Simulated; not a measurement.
in.yaml

```yaml
crystal:
  periodic: [false, false, false]
  atoms:
    - {symbol: O, position_ang: [0.000000, 0.000000, 0.000000]}
    - {symbol: Ga, position_ang: [0.000000, 0.000000, 1.671000]}
basis:
  gaussian: {orbitals: cc-pVDZ}
total_charge: 1
correlation: {active_space: {ras: {orbitals: [4, 0, 22], electrons: 8, max_holes: 2, max_particles: 2}, fixed_orbitals: true}}
scf: {lower_state_search: full}
output: {forces: true}
```

```sh
$ dft run in.yaml --threads 1 --pin off --events-out ev --progress --plain --max-ram 2393MiB
```

(1) Roughly how long does this take on 1 thread of Arm Neoverse V2, shared host, and how much host memory?

```
454 factors; integrals over basis functions are off by at most 5.8e-4 eV
mean field evaluation 1: about -54339.1983 eV, gradient 9.0e1 eV
mean field evaluation 2: about -54339.3246 eV, gradient 8.9e1 eV
mean field evaluation 4: about -54356.4174 eV, gradient 2.0e1 eV
mean field evaluation 8: about -54358.5480 eV, gradient 5.9e-1 eV
mean field evaluation 16: about -54358.5994 eV, gradient 4.7e-5 eV
mean field evaluation 32: about -54357.3786 eV, gradient 6.6e0 eV
mean field evaluation 64: about -54358.4763 eV, gradient 2.8e0 eV
mean field evaluation 96: about -54356.2882 eV, gradient 2.1e1 eV
mean field -54358.59941371 eV, -1997.6416828717 hartree, gradient 1.4e-6 eV, S^2 0.000000; 8 other end points of the search recorded, 0 dependent functions left out
reference -54358.59941371 eV, -1997.6416828717 hartree; 19, 19 occupied and 22, 22 virtual orbitals, 454 factors
state -54364.56463384 eV, -1997.8609006683 hartree
the calculation of the forces begins
Total energy: -54364.56463384 eV, -1997.8609006683 hartree
Atom 0 at     0.000000     0.000000     0.000000 Å, force    -0.000000     0.000000    -2.067529 eV/Å
Atom 1 at     0.000000     0.000000     1.671000 Å, force     0.000000    -0.000000     2.067529 eV/Å
Dipole moment:    -0.000000    -0.000000     1.149927 e Å
```

Natural occupations: 1.9885 1.9598 1.9598 1.8734 0.1186 0.0312 0.0312 0.0082 0.0046 0.0046 0.0038 0.0030 0.0030 0.0026 0.0024 0.0024 0.0005 0.0005 0.0005 0.0003 0.0003 0.0003 0.0002 0.0002.

Forces (eV/Å):
```
O    0.000  0.000 -2.068
Ga   0.000  0.000  2.068
```

Answers

(1) 1.5 s wall and 0.09 GiB.
